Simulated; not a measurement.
Gas-phase reaction in SMILES: SC (CH4S) + H+ → C[SH2+] (at S, the best of the heteroatom sites tried; carbon was not tried)

Wanted: proton affinity (electronic), in kcal/mol. Positive where the reaction releases energy. Conventions: no dispersion term unless named; 6-31G* and kin with 6d, 5d where marked; non-relativistic; frozen cores in correlated levels; spin-orbit terms left out. CBS marks a two-point X^-3 extrapolation of the correlation energy; Hartree-Fock from the larger set. [CCSD(T)-MP2]/basis is that difference in the basis named. Ab initio and DFT rows: single points at B3LYP-D3(BJ) geometries.

| species | coefficient | E at B3LYP/6-31G*, Eh | E at wB97M-V/def2-TZVPD, Eh |
|---|---|---|---|
| CS (CH4S) | +1 | -438.69821 | -438.67275 |
| H+ | +1 | 0.00000 | 0.00000 |
| C[SH2+] | -1 | -438.99988 | -438.97309 |

Coupled cluster is a level with limits of its own, used here on species with T1 under 0.025 (0.045 for open shells) and stable references: RI-MP2/CBS(cc-pV(T+d)Z,cc-pV(Q+d)Z)+[CCSD(T)-MP2]/cc-pV(T+d)Z. Value to compare with, RI-MP2/CBS(cc-pV(T+d)Z,cc-pV(Q+d)Z)+[CCSD(T)-MP2]/cc-pV(T+d)Z: 190.9 kcal/mol. 1 Eh = 627.5095 kcal/mol.

Task: Compute it at each level from the table, and compare with RI-MP2/CBS(cc-pV(T+d)Z,cc-pV(Q+d)Z)+[CCSD(T)-MP2]/cc-pV(T+d)Z.

Result: 
- B3LYP/6-31G*: the sum of coefficient times E is 0.30167 Eh, or 189.30 kcal/mol. Result: 189.3 kcal/mol. Its difference against RI-MP2/CBS(cc-pV(T+d)Z,cc-pV(Q+d)Z)+[CCSD(T)-MP2]/cc-pV(T+d)Z is -1.6 kcal/mol.
- wB97M-V/def2-TZVPD: the sum of coefficient times E is 0.30034 Eh, or 188.47 kcal/mol. Result: 188.5 kcal/mol. Its difference against RI-MP2/CBS(cc-pV(T+d)Z,cc-pV(Q+d)Z)+[CCSD(T)-MP2]/cc-pV(T+d)Z is -2.4 kcal/mol.
